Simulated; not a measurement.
Input:

```yaml
crystal:
  periodic: [false, false, false]
  atoms:
    - { symbol: C, position_ang: [-0.827, -1.2105, -0.5786] }
    - { symbol: C, position_ang: [-0.1401, -0.1776, -0.06] }
    - { symbol: C, position_ang: [0.8132, -0.4429, 1.0325] }
    - { symbol: C, position_ang: [-0.1949, 1.2761, -0.496] }
    - { symbol: F, position_ang: [-1.3743, 1.4455, -1.2823] }
    - { symbol: Cl, position_ang: [1.1544, 1.7866, -1.4282] }
    - { symbol: H, position_ang: [-0.7521, -2.193, -0.2555] }
    - { symbol: H, position_ang: [-1.5571, -0.9521, -1.3878] }
    - { symbol: H, position_ang: [1.8688, -0.183, 0.7725] }
    - { symbol: H, position_ang: [0.842, -1.4946, 1.3767] }
    - { symbol: H, position_ang: [0.5906, 0.1576, 1.9487] }
    - { symbol: H, position_ang: [-1.02905, 0.2438, -0.52934] }
basis:
  gaussian: { orbitals: def2-SVP }
hamiltonian:
  xc: pbe0
  dispersion: d4
relax:
  f_tol: 0.02
  max_steps: 50
```

Command:

```bash
$ dft run input.yaml --threads 2 --pin off --max-ram 3072MiB --backend cpu --events-out ev --progress --plain --runs-dir out
```

Hardware: 2 threads of AMD EPYC 9R45 96-Core Processor (Zen 5), with other jobs on the host.

Q: Roughly how long does this run take, and how much memory?

A: 46 s, with a peak of 0.3 GiB, for 29 ionic steps.
